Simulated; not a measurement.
Cubic perovskite CsSnBr3 was calculated with PBE (plane waves, PAW).

Input file:

Input:
```yaml
crystal:
  lattice:
    - [5.8964845054, 0.0, 0.0]
    - [0.0, 5.8964845054, 0.0]
    - [0.0, 0.0, 5.8964845054]
  atoms:
    - { symbol: Cs, position: [0.0, 0.0, 0.0] }
    - { symbol: Sn, position: [0.5, 0.5, 0.5] }
    - { symbol: Br, position: [0.5, 0.0, 0.5] }
    - { symbol: Br, position: [0.0, 0.5, 0.5] }
    - { symbol: Br, position: [0.5, 0.5, 0.0] }
basis:
  ecutwfc: 520
  ecutrho_ratio: 4
  xc_grid: 2
kpoints:
  mp_grid: { grid: [6, 6, 6] }
hamiltonian:
  xc: pbe
  dispersion: none
  pseudopotentials: { kind: paw }
scf:
  occupations: { method: fermi_dirac, width: 0.01 }
  convergence: { dr2_threshold: 0.0000000005 }
output:
  forces: true
  stress: true
  eigenvalues: true
```

From the output:

```
Crystal: 5 atoms, lattice volume = 205.012 Å³
Basis set: ecut = 520 eV, 5497 PW (Γ), exchange–correlation on 90×90×90 points (8 copies of the dense FFT grid, shifted against one another)
Bands: 27, of which v1, the nominal top of the filled ones, is band 22 counted from 1 (21 counted from 0)
Symmetry: 48 space group operations
Space group: Pm-3m (ITA 221), of the structure as read, at distance tolerance 5.9e-5 Å
k-points: 20 of 216
Functional: x = pbe(κ = 0.804, μ = 0.2195149727645171), c = pbe(β = 0.06672455060314922)
SCF iter   1: F=—  HF=-20050.738728 eV  |F-HF|=—  |Δ(HF+E_count)|=         —  Δρ=7.72e-4  dr2=4.08e-3
SCF iter   2: F=—  HF=-20050.738587 eV  |F-HF|=—  |Δ(HF+E_count)|=   1.42e-4  Δρ=4.48e-4  dr2=1.41e-3
  ...
SCF iter   7: F=—  HF=-20050.738221 eV  |F-HF|=—  |Δ(HF+E_count)|=   7.26e-8  Δρ=8.61e-7  dr2=1.96e-9
SCF iter   8: F=-20050.738221 eV  HF=-20050.738221 eV  |F-HF|=1.46e-11  |Δ(HF+E_count)|=   3.77e-9  Δρ=3.13e-7  dr2=1.66e-10
SCF 1 converged in 8 iterations: F = -20050.738221 eV  dr2 = 1.66e-10
SCF converged after 8 iterations
Free energy (F): -20050.738221 eV
Internal energy: -20050.738221 eV  (E = F + TS)
E sigma→0 (E₀):  -20050.738221 eV
Fermi energy:    4.418298 eV
--- Stress (GPa, compression-positive) ---
       -0.000217      -0.000000       0.000000
        0.000000      -0.000217      -0.000000
        0.000000      -0.000000      -0.000217
  P = ⅓ Tr σ = -0.0002 GPa (-0.002 kbar)
```

Note: this is a single point at a fixed cubic structure. Symmetry alone makes the forces vanish here, so the cell can be a saddle point above a distorted one.

The program is an electronic-structure code.
